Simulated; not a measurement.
System: H$_{10}$Si$_{4}$O, charge 0, multiplicity 1. SMILES: O[Si]([SiH3])([SiH3])[SiH3]
Geometry from a B3LYP-D3(BJ)/def2-TZVP optimisation:
```
Si
O 1 1.6728
H 2 0.9610 1 117.74
Si 1 2.3436 2 106.47 3 -180.00
H 4 1.4829 1 111.19 2 -60.88
H 4 1.4829 5 109.07 1 -122.98
H 4 1.4846 5 108.72 6 -118.40
Si 1 2.3541 2 111.73 3 -60.50
H 8 1.4838 1 111.54 2 -62.42
H 8 1.4843 9 108.79 1 120.81
H 8 1.4862 9 108.22 10 117.55
Si 1 2.3541 2 111.73 3 60.50
H 12 1.4838 1 111.54 2 62.42
H 12 1.4843 13 108.79 1 -120.81
H 12 1.4862 13 108.22 14 -117.55
```
Charge 0, spin multiplicity 1.

Wanted: enthalpy of formation at 298 K, in kcal/mol. Terms: non-relativistic; UHF or UKS for open shells; frozen cores in correlated levels; no spin-orbit coupling; no dispersion term unless named; six Cartesian d functions in 6-31G* and its kin unless marked 5d. Basis-set limits of correlation are two-point, X^-3; Hartree-Fock from the larger set. Ab initio and DFT rows: single points at B3LYP-D3(BJ) geometries, with unscaled harmonic terms from B3LYP/6-31G* at its own minima, enthalpies of formation by atomisation with measured atoms.

| species | coefficient | E at B3LYP/6-31G*, Eh | E at PBE/def2-TZVPD, Eh | H(298 K) - E, kcal/mol |
|---|---|---|---|---|
| O[Si]([SiH3])([SiH3])[SiH3] | +1 | -1239.23734 | -1238.60870 | 64.35 |
| H atom | -10 | -0.50027 | -0.49962 | - |
| O atom | -1 | -75.06062 | -75.01069 | - |
| Si atom | -4 | -289.37173 | -289.22297 | - |

The atoms take no thermal term, since their enthalpies of formation at 0 K are used: the result is the sum of coefficient times E, plus the molecule's thermal term, plus number times (enthalpy of formation minus H(298) - H(0)) over the atoms. Measured values of the atoms (G2/97 table in ASE), kcal/mol:

```csv
atom,number,enthalpy of formation of the gas at 0 K,H(298) - H(0) of the element's standard state
H,10,51.63,1.01
O,1,58.99,1.04
Si,4,106.60,0.76
```

Coupled cluster is a level with limits of its own, used here on species with T1 under 0.025 (0.045 for open shells) and stable references: CCSD(T)/CBS(cc-pV(T+d)Z,cc-pV(Q+d)Z). Value to compare with, CCSD(T)/CBS(cc-pV(T+d)Z,cc-pV(Q+d)Z): -45.8 kcal/mol. 1 Eh = 627.5095 kcal/mol.

### Question
Compute it at each level from the table, and compare with CCSD(T)/CBS(cc-pV(T+d)Z,cc-pV(Q+d)Z).

### Answer

- B3LYP/6-31G*: the sum of coefficient times E is -1.68710 Eh, or -1058.67 kcal/mol; the thermal terms add 64.35; the atoms' measured terms add 987.51. Result: -6.8 kcal/mol. Its difference against CCSD(T)/CBS(cc-pV(T+d)Z,cc-pV(Q+d)Z) is 39.0 kcal/mol.
- PBE/def2-TZVPD: the sum of coefficient times E is -1.70993 Eh, or -1073.00 kcal/mol; the thermal terms add 64.35; the atoms' measured terms add 987.51. Result: -21.1 kcal/mol. Its difference against CCSD(T)/CBS(cc-pV(T+d)Z,cc-pV(Q+d)Z) is 24.7 kcal/mol.
